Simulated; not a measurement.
The input, for the program:

```yaml
crystal:
  periodic: [false, false, false]
  atoms:
    - {symbol: Cl, position_ang: [0.000000, 0.000000, 0.000000]}
    - {symbol: Mg, position_ang: [0.000000, 0.000000, 2.395700]}
basis:
  gaussian: {orbitals: def2-mTZVP}
magnetization: {spin_polarized: false, initial_magnetization: 1}
correlation: {method: mp2, electrons: outside_noble_gas}
accuracy: high
output: {forces: true}
```

```sh
$ dft run in.yaml --threads 1 --pin off --events-out ev --progress --plain --max-ram 2393MiB
```

Log:

```
598 factors; integrals over basis functions are off by at most 4.7e-9 eV
mean field evaluation 1: about -17935.7423 eV, gradient 1.4e1 eV
mean field evaluation 2: about -17935.7615 eV, gradient 1.4e1 eV
mean field evaluation 4: about -17936.7628 eV, gradient 9.3e-1 eV
mean field evaluation 8: about -17936.7934 eV, gradient 6.7e-2 eV
mean field evaluation 16: about -17936.7936 eV, gradient 1.7e-8 eV
mean field -17936.79358374 eV, -659.1650062072 hartree, gradient 1.9e-8 eV, S^2 0.750000; 0 other end points of the search recorded, 0 dependent functions left out
10 core orbitals not correlated: weight in the atoms' cores, before any rotation towards them, 1.000 or more for the frozen orbitals, at most 0.000 for the correlated occupied ones
reference -17936.79358374 eV, -659.1650062072 hartree; 5, 4 occupied and 21, 22 virtual orbitals, 598 factors
second order -4.05557932 eV of doubles, -0.00495055 eV of singles
the calculation of the forces begins
mean field evaluation 32: about -17936.7587 eV, gradient 4.4e-1 eV
Total energy: -17940.85411361 eV, -659.3142279275 hartree
Atom 0 at     0.000000     0.000000     0.000000 Å, force     0.000000     0.000000     1.064307 eV/Å
Atom 1 at     0.000000     0.000000     2.395700 Å, force    -0.000000    -0.000000    -1.064307 eV/Å
Dipole moment:     0.000000     0.000000     1.306332 e Å
```

Forces (eV/Å):
```
Cl   0.000  0.000  1.064
Mg   0.000  0.000 -1.064
```

Ran on 1 thread of AMD EPYC 7B13, shared host: 0.66 s wall, 0.1 GiB peak host memory.
